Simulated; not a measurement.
in.yaml

```yaml
crystal:
  periodic: [false, false, false]
  atoms:
    - {symbol: Al, position_ang: [0.000000, 0.000000, 0.105100]}
    - {symbol: C, position_ang: [0.000000, 0.000000, -1.811100]}
    - {symbol: H, position_ang: [0.000000, 0.000000, 1.706000]}
basis:
  gaussian: {orbitals: cc-pVDZ}
magnetization: {spin_polarized: false, initial_magnetization: 2}
correlation: {active_space: {window: {electrons: 2, orbitals: 3}, fixed_orbitals: true}}
scf: {lower_state_search: off}
```

```sh
$ dft run in.yaml --threads 1 --pin off --events-out ev --progress --plain --max-ram 2393MiB
```

Roughly how long does this take on 1 thread of Intel Xeon, shared host, and how much host memory?

0.68 s wall and 0.08 GiB.

```
these checks for a lower state are left out or cut short: stability, starts, cluster_reference, orbital_swaps, neighbouring_geometries, increment
357 factors; integrals over basis functions are off by at most 9.9e-4 eV
mean field evaluation 1: about -7623.0907 eV, gradient 1.2e1 eV
mean field evaluation 2: about -7623.0921 eV, gradient 1.2e1 eV
mean field evaluation 4: about -7623.7492 eV, gradient 3.4e0 eV
mean field evaluation 8: about -7623.7984 eV, gradient 8.3e-5 eV
mean field -7623.79844138 eV, -280.1694251247 hartree, gradient 2.2e-6 eV, S^2 2.000000; 0 other end points of the search recorded, 0 dependent functions left out
reference -7623.79844138 eV, -280.1694251247 hartree; 11, 9 occupied and 26, 28 virtual orbitals, 357 factors
state -7623.79844138 eV, -280.1694251247 hartree
WARN: the results are in doubt because the space or a class takes a part of the degenerate orbitals at 2.0173 eV
Total energy: -7623.79844138 eV, -280.1694251247 hartree
In doubt: the space or a class takes a part of the degenerate orbitals at 2.0173 eV
Checks for a lower state left out: stability, starts, cluster_reference, orbital_swaps, neighbouring_geometries, increment
```
